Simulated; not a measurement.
`[OH][Al][OH]` radical. Charge 0, multiplicity 2.

```xyz
5

O     0.2752    0.5335    1.5151
Al   -0.5129   -0.4818    0.4085
O    -0.1399   -0.3461   -1.2478
H     0.9241    1.1845    1.2450
H    -0.5466   -0.8901   -1.9209
```

Task: What are the harmonic wavenumbers in cm⁻¹ at PBE0-D4/def2-TZVP (finite differences of forces, unscaled)? (Estimate.)

Result: The calculation gave: 215, 296, 325, 599, 619, 771, 902, 3922, 3954.

Task: Is this a minimum?

Result: Yes, all 9 modes are real.

Task: Give the ideal-gas thermochemistry at 298.15 K and 1 bar (rigid rotor, harmonic oscillator; point group Cs, symmetry number 1).

Result: Zero-point energy 69.4 kJ/mol; H(298) − E = 84.0 kJ/mol; entropy 286.6 J/(mol·K), of which translation 160.1, rotation 95.8, vibration 24.9, electronic 5.8; G(298) − E = -1.4 kJ/mol.

Wall times of runs on this molecule (5 atoms): PBE0-D4/def2-TZVP relaxation, 26 s; PBE0-D4/def2-TZVP vibrational analysis, 59 s. They ran on 2 threads (processor not recorded). The program was a development build.
